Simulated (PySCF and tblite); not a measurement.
Values are calculated unless marked as measured or tabulated.
C₄H₈, numbered as in [CH2:1]=[CH:2][CH2:3][CH3:4].

The ensemble was built from 60 distance-geometry starts (ETKDG and KDG, MMFF94s, GFN2-xTB) and rests on PBE0-D3(BJ)/def2-SVP geometries. Weights use TPSS-D3(BJ)/def2-TZVP (IEF-PCM, chloroform) energies plus GFN2-xTB zero-point and thermal terms (modes under about 100 cm⁻¹ blended into free rotors). Symmetry numbers and mirror images are counted. Conformers within 3 kcal/mol (GFN2-xTB free energy) were kept, 3 at most. Codes: tblite and PySCF.

Rotational constants are equilibrium values for the commonest isotopes; dipoles come from the energy level named and are polarised by its solvent model.

Torsions listed: C1–C2–C3–C4. Of a mirror pair one member is shown.

```json
{"conformer": "1", "shape": "-120°", "symmetry": "C1 (pair)", "weight %": "75.7"}
{"conformer": "2", "shape": "0°", "symmetry": "Cs", "weight %": "24.3"}
```

Sets of constants, in random order:

| set | A (MHz) | B (MHz) | C (MHz) | abs μa (D) | abs μb (D) | abs μc (D) |
| --- | --- | --- | --- | --- | --- | --- |
| P | 15464 | 5546 | 4299 | 0.51 | 0.39 | 0.00 |
| Q | 22825 | 4139 | 4042 | 0.51 | 0.10 | 0.13 |

Problem. Match each set to its conformer.

Solution. P is conformer 2, Q is conformer 1.

Time and hardware: the run behind this (12 atoms in its input) took 1.8 min of wall time on one thread of Intel Xeon Platinum 8375C. The host was shared with other jobs, which can slow a run.
